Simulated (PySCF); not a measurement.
A species of formula C6H8 has this rotational fingerprint, computed with PBE0/def2-SVPD in PySCF (dipole) on a GFN2-xTB geometry, gas phase:

- Rotational constants: A = 12043, B = 1469, C = 1331 MHz
- Dipole components: |μa| = 0.66 D, |μb| = 0.09 D, |μc| = 0.00 D
- Inertial defect: -6.29 u·Å²
- κ: -0.97

Question: Which structure is it? (One computed conformer of each.)
A. `C=C1CCC1=C`
B. `C1C(C#CC)C1`
C. `[CH:1]1=[CH:2][CH2:3][CH2:4][CH:5]=[CH:6]1` with C1–C2–C3–C4 -31°, C2–C3–C4–C5 44°, C3–C4–C5–C6 -31°, C2–C1–C6–C5 14°
D. 1-hexen-3-yne, `C=CC#CCC`
E. `C1[C@@H](C#C)[C@H]1C`
F. `[CH2:1]=[C:2]([CH3:3])[C:4]1=[CH:5][CH2:6]1` with C1–C2–C4–C5 180°

Answer: D. It is C=CC#CCC, a near-prolate asymmetric top, point group Cs. The candidates at the same level (rigid rotor, commonest isotopes):

```tsv
SMILES	A (MHz)	B (MHz)	C (MHz)	μa (D)	μb (D)	μc (D)	Δ (u·Å²)	point group	rotor
C=C1CCC1=C	5045	4162	2348	0.00	0.49	0.00	-6.33	C2v	asymmetric top
C1=CCCC=C1	5168	5109	2730	0.49	0.00	0.00	-11.58	C2	near-oblate asymmetric top
C=C(C)C1=CC1	6859	2813	2047	0.56	0.53	0.00	-6.43	Cs	asymmetric top
C=CC#CCC	12043	1469	1331	0.66	0.09	0.00	-6.29	Cs	near-prolate asymmetric top
C#C[C@@H]1C[C@@H]1C	6090	2931	2284	0.98	0.16	0.07	-34.11	C1	asymmetric top
CC#CC1CC1	13528	1617	1589	0.06	0.01	0.17	-31.92	–	–
```

`CC#CC1CC1` has C 19 % too high; `C1=CCCC=C1` has B 248 % too high; `C=C1CCC1=C` has B 183 % too high; `C#C[C@@H]1C[C@@H]1C` has B 100 % too high; `C=C(C)C1=CC1` has B 91 % too high. In the right answer the mirror of this Cs structure is the ab plane, so μc vanishes by symmetry. No structure here is proved a minimum.

Time and hardware: 6 timed runs behind this (TDDFT PBE0/def2-SVPD; inputs of 14 atoms) took 18 to 49 s of wall time each (median 25 s), on one thread of Arm Neoverse N1 or Intel Xeon at 2.7 GHz (where recorded). Some hosts were shared with other jobs, which can slow a run.
